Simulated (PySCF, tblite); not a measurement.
# CH2O: geometry, vibrations

What do calculations give for the geometry, vibrations of CH2O (`C=O`)?

Computed with tblite 0.8.0 and PySCF 2.14.0 and routines of our own; the level stands in each step. Atoms count from 0.

### 1 The starting structure

4 atoms, charge 0, multiplicity 1; geometry from: start built from the parent or by distance geometry.

### 2 Geometry optimisation with GFN2-xTB

What the job is given:

```
{"job": {"kind": "relax", "xc": "GFN2-xTB", "basis": "xTB"}, "charge": 0, "multiplicity": 1}
C     -0.027400    -0.001100    -0.005100
O      1.128500    -0.201000    -0.027100
H     -0.704400    -0.842600     0.004200
H     -0.376200     1.054300    -0.017700
```

Command:

```sh
> OMP_NUM_THREADS=1 python redox_run.py task.json out
```

One launch serves the whole session: the jobs run in the order shown.

Output:

```text
step      E/eV     max force
  0    -195.17246    2.391
  1    -195.18823    2.661
  2    -195.23138    0.739
  3    -195.24575    0.453
  4    -195.25536    0.379
  5    -195.25864    0.176
  6    -195.25927    0.037
  7    -195.25932    0.016
  8    -195.25933    0.007
```

Along the way:

| step | energy from step 0 (eV) | largest force (eV/Å) |
| --- | --- | --- |
| 0 | 0.0000 | 2.3911 |
| 1 | -0.0158 | 2.6605 |
| 2 | -0.0589 | 0.7392 |
| 3 | -0.0733 | 0.4528 |
| 4 | -0.0829 | 0.3791 |
| 5 | -0.0862 | 0.1760 |
| 6 | -0.0868 | 0.0367 |
| 7 | -0.0869 | 0.0156 |
| 8 | -0.0869 | 0.0073 |

Close pairs (by a distance rule), those that changed most:

| bond | before (Å) | after (Å) | change (Å) |
| --- | --- | --- | --- |
| C0–H2 | 1.080 | 1.103 | +0.023 |
| C0–O1 | 1.173 | 1.192 | +0.019 |
| C0–H3 | 1.112 | 1.103 | -0.009 |

The end geometry stands in the next job.

### 3 Harmonic vibrations with GFN2-xTB

What the job is given:

```
{"job": {"kind": "ir", "xc": "GFN2-xTB", "basis": "xTB"}, "charge": 0, "multiplicity": 1}
C      0.005858     0.002145    -0.011787
O      1.179408    -0.206929    -0.025710
H     -0.745346    -0.805486     0.006485
H     -0.419451     1.019816    -0.014696
```

Output:

```text
mode    cm-1     km/mol
  1    1085.6      1.34
  2    1203.0     26.15
  3    1489.1      0.04
  4    1806.5    150.88
  5    2793.0    117.81
  6    2839.1     71.27
ZPE 67.088  H(298)-E 77.134  G(298)-E 11.967 kJ/mol  S 218.57 J/(mol K)
```

Which atoms move in the most intense modes:

```csv
cm⁻¹,km/mol,atoms
1086,1.3,"H2 35 %, H3 35 %, C0 27 %"
1203,26.1,"H2 36 %, H3 35 %, C0 22 %"
1806,150.9,"C0 56 %, O1 42 %"
2793,117.8,"H2 47 %, H3 44 %"
2839,71.3,"H3 50 %, H2 47 %"
```

### 4 Geometry optimisation at PBE0-D3(BJ)/ma-def2-SVP

What the job is given:

```
{"job": {"xc": "PBE0", "basis": "ma-def2-SVP", "d3": "d3bj", "grid": 1, "kind": "geom"}, "charge": 0, "multiplicity": 1}
C      0.005858     0.002145    -0.011787
O      1.179408    -0.206929    -0.025710
H     -0.745346    -0.805486     0.006485
H     -0.419451     1.019816    -0.014696
```

Output:

```text
step   0  E = -114.29141827  max force = 0.011480
step   1  E = -114.29181020  max force = 0.000725
step   2  E = -114.29181213  max force = 0.000049
optimisation converged
```

Wall time 1.2 s (1 thread of Arm Neoverse V1, shared host); peak memory 0.26 GiB.

The steps of the relaxation:

```csv
step,energy from step 0 (eV),largest force component (eV/Å)
0,0.0000,0.5903
1,-0.0107,0.0373
2,-0.0107,0.0025
```

Distances of close pairs at the start and the end, largest changes first:

| bond | before (Å) | after (Å) | change (Å) |
| --- | --- | --- | --- |
| C0–H3 | 1.103 | 1.118 | +0.015 |
| C0–H2 | 1.103 | 1.118 | +0.015 |
| C0–O1 | 1.192 | 1.198 | +0.006 |

The next job starts from the end point, and lists it.

| at the end point | value |
| --- | --- |
| point group (found at 0.08 Å tolerance) | C2v |
| rotational constants (GHz, main isotopes) | 279.7, 39.125, 34.323 |
| dipole moment (D) | 2.47 |

### 5 Harmonic vibrations (CH2O): PBE0-D3(BJ)/ma-def2-SVP

What the job is given:

```
{"job": {"xc": "PBE0", "basis": "ma-def2-SVP", "d3": "d3bj", "grid": 2, "kind": "hessian"}, "charge": 0, "multiplicity": 1}
C      0.002923     0.002988    -0.011354
O      1.182234    -0.208242    -0.026652
H     -0.748535    -0.824320     0.007310
H     -0.415081     1.039691    -0.014819
```

Output:

```text
coarse grid: 3416 points
cycle   1  E = -114.1772736570  dE =  1.946e-01  |g| = 6.603e-01  |ddm| = 1.929e+00
cycle   2  E = -113.8158334764  dE =  3.614e-01  |g| = 1.491e+00  |ddm| = 1.826e+00
cycle   3  E = -114.2698923536  dE = -4.541e-01  |g| = 2.478e-02  |ddm| = 1.298e+00
cycle   4  E = -114.2699964443  dE = -1.041e-04  |g| = 1.444e-02  |ddm| = 3.813e-02
cycle   5  E = -114.2700413365  dE = -4.489e-05  |g| = 4.502e-03  |ddm| = 1.300e-02
cycle   6  E = -114.2700455426  dE = -4.206e-06  |g| = 1.123e-03  |ddm| = 4.208e-03
final grid: 33160 points
cycle   7  E = -114.2918030276  dE =  9.215e-06  |g| = 1.029e-02  |ddm| = 1.208e-02
cycle   8  E = -114.2917363306  dE =  6.670e-05  |g| = 2.120e-02  |ddm| = 2.085e-02
cycle   9  E = -114.2918233052  dE = -8.697e-05  |g| = 5.108e-04  |ddm| = 1.481e-02
cycle  10  E = -114.2918233702  dE = -6.503e-08  |g| = 5.549e-05  |ddm| = 5.245e-04
cycle  11  E = -114.2918233710  dE = -7.701e-10  |g| = 7.263e-06  |ddm| = 7.199e-05
cycle  12  E = -114.2918233710  dE = -1.401e-11  |g| = 2.698e-07  |ddm| = 1.172e-05
converged SCF energy = -114.2918233710

mode    cm-1
  1    1196.5
  2    1260.0
  3    1521.5
  4    1878.6
  5    2919.3
  6    2996.6
ZPE 70.415  H(298)-E 80.425  G(298)-E 15.225 kJ/mol  S 218.68 J/(mol K)
```

It took 4.8 s on 1 thread of Arm Neoverse V1, shared host; peak memory 0.52 GiB.

Zero-point energy 70.42 kJ/mol (xTB gave 67.09).

### 6 Results

| quantity | value |
| --- | --- |
| strongest single infrared mode (GFN2-xTB) | 1806 cm⁻¹, 151 km/mol |
| zero-point energy (GFN2-xTB) | 16.0 kcal/mol |
| point group | C2v |
| rotational constants (main isotopes) | 279.66, 39.12, 34.32 GHz |

What this shows: No mode is imaginary among the 6: a minimum at this level. The strongest single mode, at 1806 cm⁻¹, moves mainly C0 and O1. GFN2-xTB is a fitted tight-binding method: band positions and strengths are rough. Its intensities can rank the bands wrongly. Relaxing lowered the energy by 0.011 eV in 2 steps; the close pair that moved most is C0–H3, from 1.103 to 1.118 Å (PBE0/ma-def2-SVP).
